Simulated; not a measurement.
## Two structures, one formula

The two ends of one reaction step of C3H9N, closed shell (PBE0-D4/def2-TZVP).

A:

| atom | x (Å) | y (Å) | z (Å) |
| --- | --- | --- | --- |
| N1 | -0.5269 | -1.3467 | 0.4014 |
| C2 | -0.3557 | 0.0522 | 0.0262 |
| C3 | 0.2600 | 0.1160 | -1.3591 |
| H4 | -1.3163 | 0.5949 | -0.0060 |
| C5 | 0.5268 | 0.7312 | 1.0568 |
| H6 | 0.0777 | 0.6845 | 2.0531 |
| H7 | 0.6793 | 1.7841 | 0.8087 |
| H8 | 1.5003 | 0.2362 | 1.1017 |
| H9 | -1.1333 | -1.8202 | -0.2574 |
| H10 | -0.9638 | -1.4198 | 1.3123 |
| H11 | 0.4034 | 1.1515 | -1.6761 |
| H12 | 1.2289 | -0.3900 | -1.3632 |
| H13 | -0.3803 | -0.3739 | -2.0983 |

B:

```json
{"atom": "N1", "x (Å)": "-0.5750", "y (Å)": "-2.2153", "z (Å)": "0.5654"}
{"atom": "C2", "x (Å)": "-0.2478", "y (Å)": "1.1415", "z (Å)": "-0.1070"}
{"atom": "C3", "x (Å)": "0.1697", "y (Å)": "0.6094", "z (Å)": "-1.4332"}
{"atom": "H4", "x (Å)": "-1.3147", "y (Å)": "1.3147", "z (Å)": "0.0236"}
{"atom": "C5", "x (Å)": "0.5672", "y (Å)": "1.3995", "z (Å)": "0.9080"}
{"atom": "H6", "x (Å)": "0.1961", "y (Å)": "1.7822", "z (Å)": "1.8518"}
{"atom": "H7", "x (Å)": "1.6391", "y (Å)": "1.2445", "z (Å)": "0.8260"}
{"atom": "H8", "x (Å)": "-0.2682", "y (Å)": "-1.2963", "z (Å)": "0.8666"}
{"atom": "H9", "x (Å)": "0.2377", "y (Å)": "-2.8193", "z (Å)": "0.5751"}
{"atom": "H10", "x (Å)": "-1.2115", "y (Å)": "-2.5641", "z (Å)": "1.2715"}
{"atom": "H11", "x (Å)": "-0.1497", "y (Å)": "1.2762", "z (Å)": "-2.2400"}
{"atom": "H12", "x (Å)": "1.2536", "y (Å)": "0.4911", "z (Å)": "-1.4931"}
{"atom": "H13", "x (Å)": "-0.2966", "y (Å)": "-0.3640", "z (Å)": "-1.6145"}
```

Program: an electronic-structure code. Basis: def2-TZVPP. Cores are frozen in the correlated methods. B3LYP uses VWN-RPA correlation.

(1) Which structure is lower at CCSD(T), and by how much? (To be estimated.)

No T1 diagnostic of these runs exceeds 0.010.

Results:

(1) By the calculation: A, by 63.6 kJ/mol (electronic energy, against the other). By their contacts, A is C₃H₉N (CC(C)N) and B is a complex of C₃H₆ (C=CC) + NH₃.

All methods give the same order:

```csv
method,E(B) − E(A) (kJ/mol)
SPW92,97.6
PBE-D4,64.6
BLYP-D4,44.2
r2SCAN-D4,68.1
B97M-V,62.9
PBE0-D4,75.7
B3LYP-D4,54.7
r2SCAN0-D4,76.2
BHLYP-D4,65.3
CAM-B3LYP-D4,65.7
wB97X-V,76.3
wB97M-V,66.6
B2PLYP,56.7
PBE-QIDH,81.1
RPA on PBE,64.1
HF,51.9
MP2,70.0
CCSD,64.7
CCSD(T),63.6
```

For scale, one of the runs: CCSD(T)/def2-TZVPP, 250 basis functions, launched by `dft run in.yaml --threads 4 --pin off --events-out ev --progress --plain --max-ram 9574MiB`. Hardware: 4 CPU threads of an Arm Neoverse V2, shared host. Wall time 86 s; peak host memory 5.6 GiB.
